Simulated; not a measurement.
Six-centre ester pyrolysis

Start structure (C3H6O2, closed shell), relaxed at PBE0-D4/def2-TZVP:

```
11
angstrom
O -1.3717 -1.1925 -1.1388
C -0.2482 -1.0036 -1.5055
H 0.2626 -1.5926 -2.2816
O 0.5781 -0.0626 -1.0598
C 0.0666 0.8031 -0.0315
H 0.6499 1.7185 -0.1323
H -0.9817 1.0185 -0.2442
C 0.2321 0.1886 1.3363
H -0.3685 -0.7169 1.4302
H 1.2783 -0.0576 1.5275
H -0.0975 0.8972 2.0997
```

The step: C₃H₆O₂ (CCOC=O) → CH₂O₂ ([O][CH][OH]) + C₂H₄ (C=C); bonds formed: O1–H9; bonds broken: O4–C5, C8–H9. Basis: def2-TZVPP and def2-QZVPP; cores frozen in the correlated methods. Extrapolation: Hartree–Fock as exp(−7.88 √X), correlation as X^−2.97. Energies below are by CCSD(T) at an estimated basis limit (MP2 extrapolated from triple and quadruple zeta, plus CCSD(T) − MP2 in triple zeta).

What are the electronic barrier and the energy of the step, from the start structure to the end structure? (To be estimated.)

Computed: Barrier 54.16 kcal/mol; step energy 14.00 kcal/mol (uphill); reverse barrier, their difference, 40.16 kcal/mol. Barrier and step energy count from the start structure, the reverse barrier from the end structure.

The saddle point: One imaginary mode of 1447i cm⁻¹.
```csv
pair,start (Å),saddle (Å),end (Å)
O1–H9,2.80,1.27,0.98
O4–C5,1.44,1.96,3.54
C8–H9,1.09,1.34,2.34
```

Zero-point energy (harmonic, PBE0-D4): ZPE is 57.05 kcal/mol at the start and 52.42 kcal/mol at the saddle, so the barrier goes from 54.16 to 49.53 kcal/mol.

First-order rate constant out of the start structure at 698 K by transition-state theory, with harmonic vibrational free energies alone and no tunnelling: ΔA‡ = 49.96 kcal/mol, so k = (kB T/h) exp(−ΔA‡/kB T) ≈ 10^-2 s⁻¹ (an order of magnitude at best: rotation, the number of equivalent paths and anharmonicity are left out).

No T1 diagnostic of these runs exceeds 0.022.

Labels in which every atom is bracketed show which atoms are joined, not bond orders.

For scale, one of the runs: CCSD(T)/def2-TZVPP, 239 basis functions, launched by `dft run in.yaml --threads 4 --pin off --events-out ev --progress --plain --max-ram 9574MiB`. Time: 120 s of wall clock on 4 CPU threads of a Oxide Virtual Turin-like; the host was shared. Peak host memory: 5 GiB.
